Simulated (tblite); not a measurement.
# C4H3N (SMILES C#CCC#N) at GFN2-xTB

What is the vertical singlet–triplet gap of C4H3N at GFN2-xTB? 

Program for the calculation: tblite 0.8.0.

14 further runs of the same task are left out: 14 set aside as unsound or not needed.

**1. Starting point**

C4H3N has 8 atoms, charge 0, and is taken as a singlet. SMILES: `C#CCC#N`. The shape is that of a PBE0-D4/def2-TZVP optimisation.

Bond lengths: C1–C2 1.197 Å, C2–C3 1.455 Å, C3–C4 1.460 Å, C4–N5 1.148 Å, C1–H6 1.065 Å, C3–H7 1.095 Å, C3–H8 1.095 Å. Angles: C1–C2–C3 179.4°, C2–C3–C4 113.0°, C3–C4–N5 179.0°, C2–C1–H6 179.7°, C2–C3–H7 110.2°, C2–C3–H8 110.2°, C4–C3–H7 108.3°, C4–C3–H8 108.3°, H7–C3–H8 106.7°.

**2. Energy and forces at GFN2-xTB**

File script.py:

```python
import json
import numpy as np
from tblite.interface import Calculator

symbols = ["C", "C", "C", "C", "N", "H", "H", "H"]
numbers = np.array([6, 6, 6, 6, 7, 1, 1, 1])
positions = np.array([
    [-0.663200, 1.869200, 0.133500],
    [-0.230100, 0.758300, 0.240700],
    [0.298200, -0.589900, 0.384900],
    [0.347100, -1.320800, -0.878200],
    [0.393200, -1.911500, -1.861500],
    [-1.049000, 2.856400, 0.033300],
    [-0.314400, -1.162400, 1.089600],
    [1.310400, -0.556500, 0.801900],
]) / 0.52917721  # angstrom to bohr

xtb = Calculator("GFN2-xTB", numbers, positions, charge=0, uhf=0)
xtb.set("verbosity", 0)
xtb.set("accuracy", 0.1)
xtb.add("spin-polarization", 1.0)
wfn = xtb.singlepoint()

print(f"Total energy: {wfn.get('energy') * 627.5095:.8f} kcal/mol")
eps = np.atleast_2d(wfn.get("orbital-energies")) * 27.211386
occ = np.atleast_2d(wfn.get("orbital-occupations"))
filled = occ.sum(axis=0) if eps.shape[0] == 1 else occ[0]
homo = np.nonzero(filled > 0.5)[0].max()
print(f"HOMO {eps[0, homo]:.4f} eV")
if homo + 1 < eps.shape[1]:
    print(f"LUMO {eps[0, homo + 1]:.4f} eV, gap {eps[0, homo + 1] - eps[0, homo]:.4f} eV")
mu = wfn.get("dipole") * 2.541746
print(f"dipole: {np.linalg.norm(mu):.4f} D, components " + " ".join(f"{c:.4f}" for c in mu))
q = wfn.get("charges")
g = wfn.get("gradient")
print("atom     charge      dE/dx        dE/dy        dE/dz   (Eh/bohr)")
for i, s in enumerate(symbols):
    print(f"{s:<2}{i + 1:<3} {q[i]:9.4f} {g[i, 0]:12.7f} {g[i, 1]:12.7f} {g[i, 2]:12.7f}")
print(f"gradient norm {np.linalg.norm(g):.6f} Eh/bohr")
out = {k: np.asarray(wfn.get(k)).tolist() for k in ("energy", "gradient", "charges", "dipole", "orbital-energies", "orbital-occupations")}
out.update(symbols=symbols, positions=(positions * 0.529177210903).tolist())
json.dump(out, open("results.json", "w"))
```

Run with:

```bash
python script.py
```

Output:

```text
Total energy: -8090.60397269 kcal/mol
HOMO -11.4841 eV
LUMO -5.9370 eV, gap 5.5471 eV
dipole: 3.5974 D, components 0.0078 1.5263 3.2576
atom     charge      dE/dx        dE/dy        dE/dz   (Eh/bohr)
C 1     -0.0993    0.0027574   -0.0067058    0.0014472
C 2     -0.0147    0.0000823    0.0004796    0.0015133
C 3     -0.0302   -0.0010005    0.0046447    0.0040161
C 4      0.1207    0.0004827    0.0013021    0.0054403
N 5     -0.2301    0.0008026   -0.0086327   -0.0136311
H 6      0.0854   -0.0041839    0.0106319   -0.0012502
H 7      0.0840    0.0027894   -0.0000194    0.0008379
H 8      0.0840   -0.0017300   -0.0017004    0.0016265
gradient norm 0.023184 Eh/bohr
```

It took 0.39 s on 1 thread of Intel Xeon at 2.70GHz, shared host.

**3. The triplet at the same level**

File calc.py:

```python
import json
import numpy as np
from ase import Atoms
from tblite.ase import TBLite
from ase.units import Hartree
from ase.units import Debye

system = Atoms(
    symbols=["C", "C", "C", "C", "N", "H", "H", "H"],
    positions=[
        [-0.663200, 1.869200, 0.133500],
        [-0.230100, 0.758300, 0.240700],
        [0.298200, -0.589900, 0.384900],
        [0.347100, -1.320800, -0.878200],
        [0.393200, -1.911500, -1.861500],
        [-1.049000, 2.856400, 0.033300],
        [-0.314400, -1.162400, 1.089600],
        [1.310400, -0.556500, 0.801900],
    ],
)
start = system.get_positions()

system.calc = TBLite(
    method="GFN2-xTB",
    multiplicity=3,
    accuracy=0.1,
    spin_polarization=1.0,
)
print(f"E: {system.get_potential_energy() / Hartree:.6f} Eh")
print(f"Dipole: {np.linalg.norm(system.get_dipole_moment()) / Debye:.4f} D")
print("Charges:", np.round(system.get_charges(), 4))
print("Forces (eV/angstrom):")
for a, F in zip(system, system.get_forces()):
    print(f"{a.symbol:<2} {F[0]:11.6f} {F[1]:11.6f} {F[2]:11.6f}")
json.dump(dict(energy=system.get_potential_energy(), forces=system.get_forces().tolist(), dipole=system.get_dipole_moment().tolist(), charges=system.get_charges().tolist(),
               symbols=system.get_chemical_symbols(), start=start.tolist(), final=system.positions.tolist()), open("results.json", "w"))
```

Run with:

```bash
python calc.py
```

Output:

```text
------------------------------------------------------------
  cycle        total energy    energy error   density error
------------------------------------------------------------
      1     -12.46526830622  -1.2774338E+01   2.2408472E-01
      2     -12.10524830585   3.6002000E-01   1.8512660E-01
      3     -12.38720458579  -2.8195628E-01   1.4295091E-01
      4     -12.43130932238  -4.4104737E-02   1.2008998E-01
      5     -12.68394118810  -2.5263187E-01   5.9323162E-02
      6     -12.67918526645   4.7559216E-03   5.6781849E-02
      7     -12.64850661308   3.0678653E-02   4.8434739E-02
      8     -12.67553213658  -2.7025524E-02   2.6958551E-02
      9     -12.67991627159  -4.3841350E-03   2.2395177E-02
     10     -12.68120156285  -1.2852913E-03   1.9379532E-02
     11     -12.68419266750  -2.9911047E-03   1.0028269E-02
     12     -12.68528070863  -1.0880411E-03   5.4741804E-03
     13     -12.68573949341  -4.5878478E-04   6.7241504E-04
     14     -12.68574148524  -1.9918259E-06   3.6613616E-04
     15     -12.68573514703   6.3382111E-06   6.7739725E-04
     16     -12.68573987436  -4.7273352E-06   4.1542144E-04
     17     -12.68574213478  -2.2604140E-06   1.4598088E-04
     18     -12.68574241569  -2.8091003E-07   6.2259887E-05
     19     -12.68574245484  -3.9152397E-08   8.2918832E-06
     20     -12.68574245519  -3.4870240E-10   5.0083461E-06
     21     -12.68574245557  -3.7857895E-10   1.1447070E-06
------------------------------------------------------------

 total:                                   0.016 sec
E: -12.685742 Eh
Dipole: 2.9238 D
Charges: [-0.0839 -0.0076 -0.01    0.0275 -0.1893  0.088   0.0877  0.0877]
Forces (eV/angstrom):
C    -1.441497    3.651075   -0.453989
C     1.542817   -3.805520    0.700037
C    -0.150936    0.227743   -0.366792
C    -0.149492    3.469198    6.459481
N     0.087109   -3.122115   -6.081089
H     0.149452   -0.494694   -0.197650
H    -0.271713   -0.057108    0.014538
H     0.234260    0.131421   -0.074536
```

Wall time 0.45 s (1 thread of Intel Xeon at 2.70GHz, shared host).

**4. Outcome**

Level: GFN2-xTB.

| quantity | value |
| --- | --- |
| singlet: total energy | -12.89320 Eh |
| singlet: dipole moment | 3.60 D |
| singlet: HOMO energy | -11.48 eV |
| singlet: LUMO energy | -5.94 eV |
| singlet: HOMO–LUMO gap | 5.55 eV |
| singlet: largest force on an atom | 0.831 eV/Å |
| triplet: total energy | -12.68574 Eh |
| triplet: dipole moment | 2.92 D |
| triplet: largest force on an atom | 7.334 eV/Å |
| vertical energy of the triplet above the singlet | 5.645 eV |

At this shape the triplet lies 5.65 eV (545 kJ/mol) above the singlet. The largest force (singlet) is 0.83 eV/Å: the shape isn't a stationary point for this species at this level. Mulliken charges (singlet) run from -0.23 on N5 to +0.12 on C4.
